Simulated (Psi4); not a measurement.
# CH5AlO (SMILES [CH3][AlH][OH]): TPSSh/aug-cc-pVDZ

Aim: the vertical ionisation energy of CH5AlO at TPSSh/aug-cc-pVDZ, from 2 runs. 

The calculation is run with Psi4 1.11.

1 further run of the same task is left out (set aside as unsound or not needed).

## 1. The structure to begin with

The species is CH5AlO (8 atoms), meant as a singlet with charge 0. SMILES: `[CH3][AlH][OH]`. Geometry: relaxed at PBE0-D4/def2-TZVP. This is one conformer, not always the lowest.

Bond lengths: C1–Al2 1.941 Å, Al2–O3 1.701 Å, C1–H4 1.095 Å, C1–H5 1.092 Å, C1–H6 1.095 Å, Al2–H7 1.589 Å, O3–H8 0.956 Å. Angles: C1–Al2–O3 117.6°, C1–Al2–H7 124.2°, O3–Al2–H7 118.3°, Al2–C1–H4 111.0°, Al2–C1–H5 111.9°, Al2–C1–H6 111.2°, Al2–O3–H8 122.5°, H4–C1–H5 107.9°, H4–C1–H6 106.4°, H5–C1–H6 108.2°.

## 2. Energy and forces at TPSSh/aug-cc-pVDZ

Input file ch5alo.xyz:

```xyz
8
CH5AlO
C     -0.777900     0.982200    -0.070900
Al     0.579700    -0.394200    -0.239900
O      0.544600    -1.676400     0.876800
H     -0.325100     1.954500     0.149300
H     -1.491400     0.755400     0.724300
H     -1.335700     1.105000    -1.004800
H      1.716800    -0.394500    -1.350200
H      1.181200    -2.389100     0.859500
```

Input file calc.py:

```python
import psi4

psi4.set_memory('1600 MB')
psi4.set_num_threads(1)
psi4.core.set_output_file('run.log', False)

with open('ch5alo.xyz') as f:
    atoms = ''.join(f.readlines()[2:])
mol = psi4.geometry('0 1\n' + atoms + 'symmetry c1')

psi4.set_options({
    'basis': 'aug-cc-pVDZ',
    'reference': 'rks',
    'puream': True,
    'e_convergence': 1e-09,
    'd_convergence': 1e-08,
    'scf_type': 'pk',
    'dft_radial_points': 99,
    'dft_spherical_points': 590,
})

result, w = psi4.gradient('tpssh', return_wfn=True)
print('gradient / Eh bohr^-1')
print(result.np.round(6))
print(f'energy = {w.energy():.10f} Eh')
for k, v in sorted(psi4.core.scalar_variables().items()):
    print(f'{k:45s} {v:18.10f}')
```

Launch:

```sh
python calc.py
```

run.log:

```text
[...]
  Running in c1 symmetry.
[...]
  Nuclear repulsion =   98.976519589456259
[...]
  Multiplicity = 1
[...]
  Nalpha       = 16
  Nbeta        = 16
[...]
    Number of basis functions: 118
[...]
   @RKS iter   1:  -358.26845697509287   -2.77922e-01   9.56582e-03 ADIIS/DIIS
[...]
   @RKS iter  11:  -358.85108931258196   -2.16005e-12   4.87644e-09 DIIS
[...]
    Orbital Energies [Eh]
    ---------------------
    Doubly Occupied:
       1A    -55.921706     2A    -19.057728     3A    -10.097837
       4A     -4.077517     5A     -2.626137     6A     -2.619615
       7A     -2.617074     8A     -0.953443     9A     -0.663048
      10A     -0.478947    11A     -0.381614    12A     -0.378171
      13A     -0.360049    14A     -0.307551    15A     -0.302588
      16A     -0.270901
[...]
  @RKS Final Energy:  -358.85108931258196
   => Energetics <=
    Nuclear Repulsion Energy =             98.9765195894562595
    One-Electron Energy =                -692.0568595851048030
    Two-Electron Energy =                 265.5080966774917783
    DFT Exchange-Correlation Energy =     -31.2788459944252430
    Empirical Dispersion Energy =           0.0000000000000000
    VV10 Nonlocal Energy =                  0.0000000000000000
    Total Energy =                       -358.8510893125819621
[...]
 Multipole Moments:
 ------------------------------------------------------------------------------------
     Multipole            Electronic (a.u.)      Nuclear  (a.u.)        Total (a.u.)
 ------------------------------------------------------------------------------------
 L = 1.  Multiply by 2.5417464519 to convert [e a0] to [Debye]
 Dipole X            :          1.8611533           -1.6992621            0.1618912
 Dipole Y            :         -2.8756998            2.8690055           -0.0066942
 Dipole Z            :          0.5866225           -0.7373228           -0.1507003
 Magnitude           :                                                    0.2212785
[...]
  -Total Gradient:
     Atom            X                  Y                   Z
    ------   -----------------  -----------------  -----------------
       1        0.000180635041     0.000461438548    -0.000435165521
       2       -0.004619810631    -0.010094410333     0.013091835286
       3        0.005439132763     0.008774034004    -0.012695747255
       4       -0.002036587459    -0.005127184929    -0.001179625001
       5        0.003829722663     0.000807397724    -0.003961779420
       6        0.003036308348    -0.000787815813     0.004566490125
       7       -0.000964970772     0.000099664344     0.000831255181
       8       -0.004868638253     0.005833342159    -0.000184533449
[...]
```

Standard output:

```text
gradient / Eh bohr^-1
[[ 0.000181  0.000461 -0.000435]
 [-0.00462  -0.010094  0.013092]
 [ 0.005439  0.008774 -0.012696]
 [-0.002037 -0.005127 -0.00118 ]
 [ 0.00383   0.000807 -0.003962]
 [ 0.003036 -0.000788  0.004566]
 [-0.000965  0.0001    0.000831]
 [-0.004869  0.005833 -0.000185]]
energy = -358.8510893126 Eh
CURRENT ENERGY                                   -358.8510893126
CURRENT REFERENCE ENERGY                         -358.8510893126
DD SOLVATION ENERGY                                 0.0000000000
DFT FUNCTIONAL TOTAL ENERGY                      -358.8510893126
DFT TOTAL ENERGY                                 -358.8510893126
DFT VV10 ENERGY                                     0.0000000000
DFT XC ENERGY                                     -31.2788459944
GRID ELECTRONS ALPHA                               15.9999982750
GRID ELECTRONS BETA                                15.9999982750
GRID ELECTRONS TOTAL                               31.9999965501
NUCLEAR REPULSION ENERGY                           98.9765195895
ONE-ELECTRON ENERGY                              -692.0568595851
PCM POLARIZATION ENERGY                             0.0000000000
PE ENERGY                                           0.0000000000
SCF ITERATION ENERGY                             -358.8510893126
SCF ITERATIONS                                     11.0000000000
SCF TOTAL ENERGY                                 -358.8510893126
TWO-ELECTRON ENERGY                               265.5080966775
XC GRID RADIAL POINTS                              99.0000000000
XC GRID SPHERICAL POINTS                          590.0000000000
XC GRID TOTAL POINTS                           449265.0000000000
```

Run time: 2.1 min. Hardware: 1 thread of Intel Xeon Platinum 8375C at 2.90GHz (Ice Lake), shared host; peak memory 0.8 GiB.

## 3. The doublet cation: a single-point energy at UTPSSh/aug-cc-pVDZ

Input file input.in:

```
memory 1600 MB

molecule system {
  1 2
  C     -0.777900     0.982200    -0.070900
  Al     0.579700    -0.394200    -0.239900
  O      0.544600    -1.676400     0.876800
  H     -0.325100     1.954500     0.149300
  H     -1.491400     0.755400     0.724300
  H     -1.335700     1.105000    -1.004800
  H      1.716800    -0.394500    -1.350200
  H      1.181200    -2.389100     0.859500
  symmetry c1
}

set globals {
  basis aug-cc-pVDZ
  reference uks
  puream true
  e_convergence 1e-09
  d_convergence 1e-08
  scf_type pk
  dft_radial_points 99
  dft_spherical_points 590
  maxiter 100
}

e, wfn = energy("tpssh", return_wfn=True)
print_variables()
```

Launch:

```sh
psi4 -n 1 input.in input.out
```

input.out:

```text
[...]
  Running in c1 symmetry.
[...]
  Nuclear repulsion =   98.976519589456259
[...]
  Multiplicity = 2
[...]
  Nalpha       = 16
  Nbeta        = 15
[...]
    Number of basis functions: 118
[...]
   @UKS iter   1:  -357.85957199226482    1.30963e-01   9.39331e-03 ADIIS/DIIS
[...]
   @UKS iter  16:  -358.47953344906489   -5.11591e-12   5.59984e-09 DIIS
[...]
   @S^2 Observed:                7.624322177E-01
[...]
    Orbital Energies [Eh]
    ---------------------
    Alpha Occupied:
       1A    -56.201617     2A    -19.293895     3A    -10.363119
       4A     -4.353288     5A     -2.900188     6A     -2.897072
       7A     -2.893814     8A     -1.183296     9A     -0.918137
      10A     -0.708047    11A     -0.648093    12A     -0.615819
      13A     -0.613873    14A     -0.564816    15A     -0.549240
      16A     -0.524910
    Alpha Virtual:
      17A     -0.248706    18A     -0.211435    19A     -0.180948
      20A     -0.137900    21A     -0.114226    22A     -0.110593
      23A     -0.106274    24A     -0.090419    25A     -0.087615
[...]
  @UKS Final Energy:  -358.47953344906489
   => Energetics <=
    Nuclear Repulsion Energy =             98.9765195894562595
    One-Electron Energy =                -683.9871988735434343
    Two-Electron Energy =                 257.5177407513469348
    DFT Exchange-Correlation Energy =     -30.9865949163246626
    Empirical Dispersion Energy =           0.0000000000000000
    VV10 Nonlocal Energy =                  0.0000000000000000
    Total Energy =                       -358.4795334490648884
[...]
 Multipole Moments:
 ------------------------------------------------------------------------------------
     Multipole            Electronic (a.u.)      Nuclear  (a.u.)        Total (a.u.)
 ------------------------------------------------------------------------------------
 L = 1.  Multiply by 2.5417464519 to convert [e a0] to [Debye]
 Dipole X            :          2.0542123           -1.6992621            0.3549502
 Dipole Y            :         -2.2474448            2.8690055            0.6215607
 Dipole Z            :         -0.1298601           -0.7373228           -0.8671829
 Magnitude           :                                                    1.1244259
[...]
```

It took 3.1 min on 1 thread of Intel Xeon Platinum 8375C at 2.90GHz (Ice Lake), shared host; peak memory 0.8 GiB.

## 4. Results

Level: TPSSh/aug-cc-pVDZ.

```
                                          quantity          value
                      singlet CH5AlO: total energy  -358.85109 Eh
                     singlet CH5AlO: dipole moment         0.56 D
                       singlet CH5AlO: HOMO energy       -7.37 eV
                       singlet CH5AlO: LUMO energy       -0.89 eV
                     singlet CH5AlO: HOMO–LUMO gap        6.48 eV
          singlet CH5AlO: largest force on an atom     0.883 eV/Å
                      doublet cation: total energy  -358.47953 Eh
doublet cation: HOMO energy (highest over α and β)      -14.18 eV
 doublet cation: LUMO energy (lowest over α and β)      -12.82 eV
                              doublet cation: ⟨S²⟩          0.762
vertical ionisation energy (to the doublet cation)      10.111 eV
```

**Reading.** The vertical ionisation energy comes to 10.11 eV (976 kJ/mol). The largest force (singlet CH5AlO) is 0.88 eV/Å: the shape isn't a stationary point for this species at this level. −ε(HOMO) before ionisation, 7.37 eV, is 2.74 eV below this ionisation energy.
